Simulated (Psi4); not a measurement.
# BH3 (borane): PBE0/def2-SVP (density fitting with def2-universal-jkfit, sweep point 3)

What is the vertical singlet–triplet gap of BH3 (borane) at PBE0/def2-SVP (density fitting with def2-universal-jkfit, sweep point 3)? 

The calculation is run with Psi4 1.11.

2 further runs of the same task are left out: 2 set aside as unsound or not needed.

## Step 1: The structure to begin with

BH3 has 4 atoms, charge 0, and is taken as a singlet. As SMILES, `B`. The coordinates come from a PBE0-D4/def2-TZVP relaxation.

Bond lengths: B1–H2 1.193 Å, B1–H3 1.193 Å, B1–H4 1.193 Å. Angles: H2–B1–H3 120.0°, H2–B1–H4 120.0°, H3–B1–H4 120.0°.

## Step 2: A single-point energy at PBE0/def2-SVP (density fitting with def2-universal-jkfit, sweep point 3)

Input file calc.inp:

```
memory 1600 mb

molecule m {
  0 1
  B      0.013900    -0.015100    -0.005100
  H      0.982200     0.381700     0.568800
  H     -0.276200    -1.171800     0.043000
  H     -0.664400     0.744900    -0.626900
  symmetry c1
}

set globals {
  puream               true
  scf_type             df
  dft_radial_points    99
  dft_spherical_points 590
  df_basis_scf         def2-universal-jkfit
}

energy_value = energy("pbe0/def2-SVP")
print_variables()
```

The run is started by

```
$ psi4 -i calc.inp -o calc.out -n 1
```

calc.out:

```text
[...]
  Running in c1 symmetry.
[...]
  Nuclear repulsion =    7.418838234776623
[...]
  Multiplicity = 1
[...]
  Nalpha       = 4
  Nbeta        = 4
[...]
    Number of basis functions: 29
[...]
   @DF-RKS iter   1:   -26.50629200048353   -4.84147e-01   6.01242e-03 DIIS/ADIIS
[...]
   @DF-RKS iter   5:   -26.53500729768466   -2.19167e-08   2.79503e-07 DIIS
[...]
    Orbital Energies [Eh]
    ---------------------
    Doubly Occupied:
       1A     -6.813014     2A     -0.525623     3A     -0.363023
       4A     -0.363013
[...]
  @DF-RKS Final Energy:   -26.53500729768466
   => Energetics <=
    Nuclear Repulsion Energy =              7.4188382347766231
    One-Electron Energy =                 -49.0215650253984805
    Two-Electron Energy =                  18.9171914879111007
    DFT Exchange-Correlation Energy =      -3.8494719949739031
    Empirical Dispersion Energy =           0.0000000000000000
    VV10 Nonlocal Energy =                  0.0000000000000000
    Total Energy =                        -26.5350072976846612
[...]
 Multipole Moments:
 ------------------------------------------------------------------------------------
     Multipole            Electronic (a.u.)      Nuclear  (a.u.)        Total (a.u.)
 ------------------------------------------------------------------------------------
 L = 1.  Multiply by 2.5417464519 to convert [e a0] to [Debye]
 Dipole X            :          0.0001070           -0.0000804            0.0000266
 Dipole Y            :         -0.0000909            0.0000804           -0.0000105
 Dipole Z            :         -0.0002250            0.0001608           -0.0000642
 Magnitude           :                                                    0.0000703
[...]
```

It took 2.4 s on 1 thread of AMD EPYC 9R45 (Zen 5), shared host; peak memory 0.4 GiB.

## Step 3: The triplet at the same level

Input file bh3.dat:

```
memory 1600 mb

molecule system {
  0 3
  B      0.013900    -0.015100    -0.005100
  H      0.982200     0.381700     0.568800
  H     -0.276200    -1.171800     0.043000
  H     -0.664400     0.744900    -0.626900
  units angstrom
  symmetry c1
}

set {
  basis def2-SVP
  reference uks
  puream true
  scf_type df
  dft_radial_points 99
  dft_spherical_points 590
  df_basis_scf def2-universal-jkfit
  maxiter 150
}

energy('pbe0')
```

The run is started by

```
$ psi4 -i bh3.dat -o bh3.out -n 1
```

bh3.out:

```text
[...]
  Running in c1 symmetry.
[...]
  Nuclear repulsion =    7.418838234776623
[...]
  Multiplicity = 3
[...]
  Nalpha       = 5
  Nbeta        = 3
[...]
    Number of basis functions: 29
[...]
   @DF-UKS iter   1:   -26.30181973309960   -2.79674e-01   7.88681e-03 ADIIS/DIIS
[...]
   @DF-UKS iter  14:   -26.34837196743131   -2.54477e-08   2.77047e-07 DIIS
[...]
   @S^2 Observed:                2.004471582E+00
[...]
    Orbital Energies [Eh]
    ---------------------
    Alpha Occupied:
       1A     -6.803100     2A     -0.595322     3A     -0.446435
       4A     -0.386208     5A     -0.188556
    Alpha Virtual:
       6A      0.114001     7A      0.129051     8A      0.145338
       9A      0.180387    10A      0.238571    11A      0.262064
      12A      0.308941    13A      0.595203    14A      0.650258
      15A      0.657113    16A      0.863875    17A      0.910428
      18A      1.248164    19A      1.256857    20A      1.295353
      21A      1.385907    22A      1.595119    23A      1.795787
      24A      1.839321    25A      2.023437    26A      2.040938
[...]
  @DF-UKS Final Energy:   -26.34837196743131
   => Energetics <=
    Nuclear Repulsion Energy =              7.4188382347766231
    One-Electron Energy =                 -48.7491917935551555
    Two-Electron Energy =                  18.7909520393606506
    DFT Exchange-Correlation Energy =      -3.8089704480134299
    Empirical Dispersion Energy =           0.0000000000000000
    VV10 Nonlocal Energy =                  0.0000000000000000
    Total Energy =                        -26.3483719674313122
[...]
 Multipole Moments:
 ------------------------------------------------------------------------------------
     Multipole            Electronic (a.u.)      Nuclear  (a.u.)        Total (a.u.)
 ------------------------------------------------------------------------------------
 L = 1.  Multiply by 2.5417464519 to convert [e a0] to [Debye]
 Dipole X            :          0.2813313           -0.0000804            0.2812509
 Dipole Y            :          0.1156299            0.0000804            0.1157103
 Dipole Z            :          0.1665363            0.0001608            0.1666971
 Magnitude           :                                                    0.3468124
[...]
```

Run time: 5.7 s. Hardware: 1 thread of AMD EPYC 9R45 (Zen 5), shared host; peak memory 0.4 GiB.

## Step 4: What came out

At PBE0/def2-SVP (density fitting with def2-universal-jkfit, sweep point 3):

| quantity | value |
| --- | --- |
| singlet: total energy | -26.53501 Eh |
| singlet: dipole moment | 0.00 D |
| singlet: HOMO energy | -9.88 eV |
| singlet: LUMO energy | -1.87 eV |
| singlet: HOMO–LUMO gap | 8.00 eV |
| triplet: total energy | -26.34837 Eh |
| triplet: dipole moment | 0.88 D |
| triplet: HOMO energy (highest over α and β) | -5.13 eV |
| triplet: ⟨S²⟩ | 2.004 |
| vertical energy of the triplet above the singlet | 5.079 eV |

What this shows: At this shape the triplet lies 5.08 eV (490 kJ/mol) above the singlet.
